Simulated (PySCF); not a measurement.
# Deprotonation sites of N-ethylmethylamine

Molecule: N-ethylmethylamine, `CCNC` (C3H9N). Atom numbers as in the mapped SMILES `[CH3:1][CH2:2][NH:3][CH3:4]`.

Computed at ωB97X-D3(BJ)/ma-def2-TZVP // PBE0-D3(BJ)/ma-def2-SVP with PySCF (density fitting, grid level 2). Thermal corrections: PBE0-D3(BJ)/ma-def2-SVP frequencies, unscaled, ideal gas at 298.15 K and 1 bar, quasi-RRHO entropy.

| site | product | ΔH(acid) / kJ/mol | ΔG(acid) / kJ/mol | gas share |
| --- | --- | --- | --- | --- |
| N3 (amine nitrogen) | `CC[N-]C` | 1661 | 1631 | > 99.9 % |
| C1 (methyl carbon) | `[CH2-]CNC` | 1725 | 1693 | < 0.1 % |
| C4 (methyl carbon) | `[CH2-]NCC` | 1743 | 1712 | < 0.1 % |
| C2 (methylene carbon) | `C[CH-]NC` | 1756 | 1724 | < 0.1 % |

ΔH and ΔG refer to AH → A⁻ + H⁺ in the gas phase. Shares are Boltzmann weights among the listed products; an error of 10 kJ/mol changes a ratio about 56-fold. Sites whose products fell apart, merged with another or lost in a GFN2-xTB screen aren't listed.

Of the listed sites N3 (amine nitrogen) is favoured in the gas phase, 62 kJ/mol ahead of C1 in free energy.

Vertical detachment energies of the anions: `CC[N-]C` 0.59 eV, `C[CH-]NC` 0.11 eV, `[CH2-]CNC` 0.50 eV, `[CH2-]NCC` 0.37 eV.

Measured values (NIST Chemistry WebBook, evaluated or the median of agreeing entries): deprotonation enthalpy (ΔH) 1653 kJ/mol (computed 1661, difference 8); gas-phase acidity (ΔG) 1621 kJ/mol (computed 1631, difference 10). These are compared with the most favourable site that keeps the skeleton.

Caveats: `C[CH-]NC` holds its electron weakly or not at all, so its value hangs on the basis.

Hardware: 1 thread of Intel Xeon Platinum 8488C, shared with other jobs. Command: `OMP_NUM_THREADS=1 python redox_run.py task.json out`. Structures, frequencies and single points: 15 min.
